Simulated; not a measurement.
The gradient vanishes at this geometry of [methane]+ (point group C2v).

```xyz
5

C      0.1726     0.0967    -0.0295
H     -0.8106    -0.3691    -0.4427
H      0.1727     1.1706     0.0168
H     -0.5918    -0.4169     0.6820
H      1.0569    -0.4814    -0.2267
```
Charge +1, spin multiplicity 2.

Problem. Minimum or saddle, according to Hartree-Fock/6-31G*, unrestricted?

Solution. Minimum. Modes (cm⁻¹): 608, 980, 1004, 1417, 1615, 2355, 2734, 3359, 3494. No other multiplicity that converged ends lower. At this point <S²> = 0.75.
